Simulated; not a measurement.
Input:

Input:
```yaml
crystal:
  periodic: [false, false, false]
  atoms:
    - {symbol: O, position_ang: [0.00797430, 0.03127390, 1.17113953]}
    - {symbol: C, position_ang: [0.01594649, 1.23699325, 0.39861600]}
    - {symbol: C, position_ang: [-0.00912020, -1.05942675, 0.35440347]}
    - {symbol: C, position_ang: [0.00238201, 0.77005062, -0.90890318]}
    - {symbol: C, position_ang: [-0.01334858, -0.66592199, -0.94516083]}
    - {symbol: H, position_ang: [-0.01658194, -2.03380540, 0.82240935]}
    - {symbol: H, position_ang: [0.00366830, 1.41506903, -1.77894846]}
    - {symbol: H, position_ang: [-0.02603907, -1.32162564, -1.80630991]}
basis:
  gaussian:
    orbitals: aug-cc-pVDZ
total_charge: -1
magnetization: {spin_polarized: false}
correlation: {method: ccsd_t, electrons: outside_noble_gas}
output: {forces: true}
```

Question: What final total energy does it print?

Answer: -228.81987 Eh (CCSD(T)/aug-cc-pVDZ). The basis has 142 functions. The run takes around 7 core-minutes (rough).
